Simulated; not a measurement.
Rock-salt SrSe was calculated with r²SCAN+rVV10 (PAW).

Excerpt of the program's output:

```
Crystal: 2 atoms, lattice volume = 58.358 Å³
Basis set: ecut = 560 eV, 1807 PW (Γ), exchange–correlation on 108×108×108 points (27 copies of the dense FFT grid, shifted against one another)
Bands: 17, of which v1, the nominal top of the filled ones, is band 13 counted from 1 (12 counted from 0)
Symmetry: 48 space group operations
Space group: Fm-3m (ITA 225), of the structure as read, at distance tolerance 3.9e-5 Å
k-points: 47 of 1000
Functional: x = r2scan, c = r2scan + rvv10(b = 11.95, C = 0.0093); τ floored in thin density (d = 2e-4 eV/Å³)
SCF iter   1: F=—  HF=-9035.153806 eV  |F-HF|=—  |Δ(HF+E_count)|=         —  Δρ=3.39e-3  dr2=1.10e-2  dr2_τ=1.12e-2
SCF iter   2: F=—  HF=-9035.202224 eV  |F-HF|=—  |Δ(HF+E_count)|=   4.84e-2  Δρ=1.84e-3  dr2=9.94e-4  dr2_τ=4.03e-4
  ...
SCF iter   7: F=—  HF=-9035.202611 eV  |F-HF|=—  |Δ(HF+E_count)|=   7.06e-9  Δρ=1.17e-6  dr2=3.58e-10  dr2_τ=2.15e-10
SCF iter   8: F=-9035.202611 eV  HF=-9035.202611 eV  |F-HF|=2.73e-11  |Δ(HF+E_count)|=  9.95e-10  Δρ=3.07e-7  dr2=4.33e-11  dr2_τ=3.39e-12
SCF 1 converged in 8 iterations: F = -9035.202611 eV  dr2 = 4.33e-11
SCF converged after 8 iterations
Free energy (F): -9035.202611 eV
Internal energy: -9035.202611 eV  (E = F + TS)
E sigma→0 (E₀):  -9035.202611 eV
Fermi energy:    8.065708 eV
--- Forces (eV/Å), atoms counted from 1 ---
  atom   1  Sr    -0.00000000     0.00000000    -0.00000000
  atom   2  Se     0.00000000    -0.00000000    -0.00000000
--- Stress (GPa, compression-positive) ---
        2.081178      -0.000000      -0.000000
       -0.000000       2.081178      -0.000000
        0.000000       0.000000       2.081178
  P = ⅓ Tr σ = 2.0812 GPa (20.812 kbar)
```

Write an input file that could have produced this run (the log leaves some choices open).

One answer among several that fit: 
Input:
```yaml
crystal:
  lattice:
    - [0.0, 3.0786256385, 3.0786256385]
    - [3.0786256385, 0.0, 3.0786256385]
    - [3.0786256385, 3.0786256385, 0.0]
  atoms:
    - { symbol: Sr, position: [0.0, 0.0, 0.0] }
    - { symbol: Se, position: [0.5, 0.5, 0.5] }
basis:
  ecutwfc: 560
  ecutrho_ratio: 4
  xc_grid: 3
kpoints:
  mp_grid: { grid: [10, 10, 10] }
hamiltonian:
  xc: r2scan
  dispersion: rvv10
  pseudopotentials: { kind: paw }
scf:
  occupations: { method: fermi_dirac, width: 0.01 }
  convergence: { dr2_threshold: 0.0000000002 }
output:
  forces: true
  stress: true
  eigenvalues: true
```

The cell is one volume of an energy–volume scan, off the minimum.

The PAW data were made under PBE.

It cost very roughly 6 core-seconds of CPU time.
